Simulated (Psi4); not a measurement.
# UHF/STO-3G run of SiH (SMILES [SiH])

What is the vertical doublet–quartet gap of SiH at UHF/STO-3G? 

Program for the calculation: Psi4 1.11.

### Step 1. The system as given

SiH: 2 atoms, total charge 0, spin state doublet. As SMILES, `[SiH]`. The coordinates come from a PBE0-D4/def2-TZVP relaxation.

Bond lengths: Si1–H2 1.532 Å.

### Step 2. Energy and forces at UHF/STO-3G

Input file input.inp:

```
memory 2200 mb

molecule geom {
  0 2
  Si     0.000000     0.000000    -0.007580
  H      0.000000     0.000000     1.524140
  symmetry c1
}

set reference uhf
set puream true
set e_convergence 1e-09
set d_convergence 1e-08
set scf_type pk
set maxiter 100

E, wfn = gradient("hf/STO-3G", return_wfn=True)
oeprop(wfn, "DIPOLE", "MAYER_INDICES", "LOWDIN_CHARGES")
print_variables()
```

Run with:

```sh
$ psi4 -i input.inp -o input.out -n 1
```

input.out:

```text
[...]
  Running in c1 symmetry.
[...]
  Nuclear repulsion =    4.836707067466639
[...]
  Multiplicity = 2
[...]
  Nalpha       = 8
  Nbeta        = 7
[...]
    Number of basis functions: 10
[...]
   @UHF iter   1:  -286.05597416732917   -9.51007e-01   2.65346e-03 ADIIS/DIIS
[...]
   @UHF iter   8:  -286.05695362994032   -5.68434e-13   2.00874e-09 DIIS
[...]
   @S^2 Observed:                7.530267967E-01
[...]
    Orbital Energies [Eh]
    ---------------------
    Alpha Occupied:
       1A    -67.814839     2A     -5.835688     3A     -3.871972
       4A     -3.847589     5A     -3.846779     6A     -0.564124
       7A     -0.262755     8A     -0.160810
    Alpha Virtual:
       9A      0.235500    10A      0.556139
    Beta Occupied:
       1A    -67.805860     2A     -5.821043     3A     -3.842136
       4A     -3.839693     5A     -3.816706     6A     -0.495692
[...]
  @UHF Final Energy:  -286.05695362994032
   => Energetics <=
    Nuclear Repulsion Energy =              4.8367070674666390
    One-Electron Energy =                -409.7309038296159542
    Two-Electron Energy =                 118.8372431322089824
    Total Energy =                       -286.0569536299403239
  UHF NO Occupations:
  HONO-2 :    6  A 1.9999995
  HONO-1 :    7  A 1.9984860
[...]
  -Total Gradient:
     Atom            X                  Y                   Z
    ------   -----------------  -----------------  -----------------
       1        0.000000000000     0.000000000000    -0.027095330746
       2       -0.000000000000    -0.000000000000     0.027095330746
[...]
 Multipole Moments:
 ------------------------------------------------------------------------------------
     Multipole            Electronic (a.u.)      Nuclear  (a.u.)        Total (a.u.)
 ------------------------------------------------------------------------------------
 L = 1.  Multiply by 2.5417464519 to convert [e a0] to [Debye]
 Dipole X            :          0.0000000            0.0000000            0.0000000
 Dipole Y            :         -0.0000000            0.0000000           -0.0000000
 Dipole Z            :         -1.4519437            1.3848507           -0.0670930
 Magnitude           :                                                    0.0670930
[...]
```

It took 3.9 s on 1 thread of Intel Xeon at 2.50GHz (Skylake/Cascade Lake), shared host; peak memory 0.18 GiB.

### Step 3. The quartet

Input file hsi.py:

```python
import psi4

psi4.set_memory('2200 MB')
psi4.set_num_threads(1)
psi4.core.set_output_file('psi4.out', False)

geom = psi4.geometry("""
0 4
Si
H 1 1.53172
units angstrom
symmetry c1
no_reorient
no_com
""")

psi4.set_options({
    'reference': 'uhf',
    'puream': True,
    'e_convergence': 1e-09,
    'd_convergence': 1e-08,
    'scf_type': 'pk',
    'maxiter': 100,
})

result, w = psi4.gradient("scf/STO-3G", return_wfn=True)
print('gradient / Eh bohr^-1')
print(result.np.round(6))
print(f'energy = {w.energy():.10f} Eh')
```

Run with:

```sh
$ python hsi.py
```

psi4.out:

```text
[...]
  Running in c1 symmetry.
[...]
  Nuclear repulsion =    4.836707067466638
[...]
  Multiplicity = 4
[...]
  Nalpha       = 9
  Nbeta        = 6
[...]
    Number of basis functions: 10
[...]
   @UHF iter   1:  -285.99575009063875   -8.90783e-01   3.41053e-03 DIIS/ADIIS
[...]
   @UHF iter   9:  -285.99778208944525   -3.97904e-13   7.69135e-10 DIIS
[...]
   @S^2 Observed:                3.750262309E+00
[...]
    Orbital Energies [Eh]
    ---------------------
    Alpha Occupied:
       1A    -67.760253     2A     -5.801102     3A     -3.834714
       4A     -3.834714     5A     -3.816599     6A     -0.623214
       7A     -0.347548     8A     -0.176071     9A     -0.176071
    Alpha Virtual:
      10A      0.520858
    Beta Occupied:
       1A    -67.733268     2A     -5.752977     3A     -3.783190
       4A     -3.766191     5A     -3.766191     6A     -0.403505
[...]
  @UHF Final Energy:  -285.99778208944525
   => Energetics <=
    Nuclear Repulsion Energy =              4.8367070674666381
    One-Electron Energy =                -410.0933694440516319
    Two-Electron Energy =                 119.2588802871397320
    Total Energy =                       -285.9977820894452520
  UHF NO Occupations:
  HONO-2 :    7  A 1.0000000
  HONO-1 :    8  A 1.0000000
[...]
 Multipole Moments:
 ------------------------------------------------------------------------------------
     Multipole            Electronic (a.u.)      Nuclear  (a.u.)        Total (a.u.)
 ------------------------------------------------------------------------------------
 L = 1.  Multiply by 2.5417464519 to convert [e a0] to [Debye]
 Dipole X            :          0.0000000            0.0000000            0.0000000
 Dipole Y            :         -0.0000000            0.0000000           -0.0000000
 Dipole Z            :         -1.8331304            1.3848507           -0.4482797
 Magnitude           :                                                    0.4482797
[...]
  -Total Gradient:
     Atom            X                  Y                   Z
    ------   -----------------  -----------------  -----------------
       1        0.000000000000    -0.000000000000    -0.047096923717
       2       -0.000000000000     0.000000000000     0.047096923717
[...]
```

Standard output:

```text
gradient / Eh bohr^-1
[[ 0.       -0.       -0.047097]
 [-0.        0.        0.047097]]
energy = -285.9977820894 Eh
```

It took 3.6 s on 1 thread of Intel Xeon at 2.50GHz (Skylake/Cascade Lake), shared host; peak memory 0.18 GiB.

### Step 4. Outcome

Level: UHF/STO-3G.

| quantity | value |
| --- | --- |
| doublet: total energy | -286.05695 Eh |
| doublet: dipole moment | 0.17 D |
| doublet: HOMO energy (highest over α and β) | -4.38 eV |
| doublet: LUMO energy (lowest over α and β) | 6.41 eV |
| doublet: ⟨S²⟩ | 0.753 |
| doublet: largest force on an atom | 1.393 eV/Å |
| quartet: total energy | -285.99778 Eh |
| quartet: dipole moment | 1.14 D |
| quartet: HOMO energy (highest over α and β) | -4.79 eV |
| quartet: LUMO energy (lowest over α and β) | 4.80 eV |
| quartet: ⟨S²⟩ | 3.750 |
| quartet: largest force on an atom | 2.422 eV/Å |
| vertical energy of the quartet above the doublet | 1.610 eV |

In words: At this shape the quartet lies 1.61 eV (37 kcal/mol) above the doublet. The largest force (doublet) is 1.39 eV/Å: the shape isn't a stationary point for this species at this level. In a minimal basis such a difference can be off by several eV, whatever the method.
